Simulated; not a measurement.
Harmonic frequencies (cm⁻¹) at PBE0-D4/def2-TZVP from the program: 291, 291, 334, 334, 816, 1404, 2580.

(1) Which molecule is it?
A. `C=C(F)CF`
B. `FCC=C(F)F`
C. `C=C(C)F`
D. `FC#CF`

## Answers

(1) D.

Wall-clock times of runs on species here: PBE0-D4/def2-TZVP vibrational analysis (4 runs), 19 s to 2.2 min each. They ran on 2 to 4 threads of Arm Neoverse V1 or Intel Xeon Platinum 8488C (where recorded). Some shared hosts; development build.
